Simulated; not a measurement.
Job for the program: R-CCSD(T)/aug-cc-pV(T+d)Z on CH2F2 (SMILES FCF). Files ending in .json are basis or fitting sets from the Basis Set Exchange.

Input:
```yaml
crystal:
  periodic: [false, false, false]
  atoms:
    - {symbol: F, position_ang: [0.42699031, 0.61365547, 3.29139743]}
    - {symbol: C, position_ang: [-0.00055058, -0.50625319, 3.94286119]}
    - {symbol: F, position_ang: [-1.35683748, -0.56578898, 3.85064845]}
    - {symbol: H, position_ang: [0.27735536, -0.42232211, 4.99453517]}
    - {symbol: H, position_ang: [0.42380220, -1.37995181, 3.44691698]}
basis:
  gaussian:
    orbitals: aug-cc-pV_T+d_Z.json
magnetization: {spin_polarized: false}
correlation: {method: ccsd_t, electrons: outside_noble_gas}
scf: {lower_state_search: off}
```

Question: Give the final energy of this run.

Answer: -238.7210 hartree (reference determinant -237.9985, T1 diagnostic 0.012).

Question: How many basis functions does it have, and what does it roughly cost on one machine?

Answer: 184 functions; about 50 core-seconds (a rough figure).
